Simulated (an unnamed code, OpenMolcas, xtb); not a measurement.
**Ligand exchange: NH3 + C3H8S → H2S + C3H9N**

Species: NH3 (ammonia) `N`, singlet; C3H8S (1-propanethiol) `CCCS`, singlet; H2S (hydrogen sulfide) `S`, singlet; C3H9N `CCCN`, singlet. The partners trade NH2 for SH: H–NH2 and C–SH bonds give way to H–SH and C–NH2.

Shapes, held fixed at every level: PBE0-D4/def2-TZVP. Flexible molecules stand in one conformer, not always the lowest. Programs: unnamed code, OpenMolcas 26.06, xtb 6.7.1. Electronic energies: no zero-point or thermal term.

Question: Estimate ΔE of this reaction.

Answer: The highest level, CCSD(T)/CBS estimate, gives ΔE = +28.6 kJ/mol; the levels span -16.2 to +30.4. They disagree on the sign: 7 of 8 are positive. The column of differences is taken from that level and isn't an error. No measured value is set beside it here. The CBS estimate extrapolates MP2 from def2-TZVPP and def2-QZVPP and adds CCSD(T) − MP2 in the triple-zeta set, cores frozen.

| level | kind | ΔE (kJ/mol) | less CCSD(T)/CBS estimate |
| --- | --- | --- | --- |
| GFN2-xTB | semi-empirical | -16.2 | -44.8 |
| HF/def2-TZVPP | Hartree–Fock | +17.4 | -11.2 |
| PBE-D4/def2-TZVPP | GGA | +27.5 | -1.1 |
| r2SCAN-D4/def2-TZVPP | meta-GGA | +27.0 | -1.6 |
| B3LYP/6-31G* (spherical functions) | global hybrid | +12.8 | -15.8 |
| PBE0-D4/def2-TZVPP | global hybrid | +26.6 | -2.0 |
| MP2/def2-TZVPP | perturbation theory | +30.4 | +1.8 |
| CCSD(T)/CBS estimate | coupled cluster or CI | +28.6 | 0.0 |

Run times: CCSD(T)/def2-TZVPP single point in the unnamed code (4 runs, 3 to 13 atoms), 0.3 s to 1.9 min each on 2 to 4 threads. Each time covers all that its run computed. Some hosts were shared with other jobs. The unnamed code was a development build.
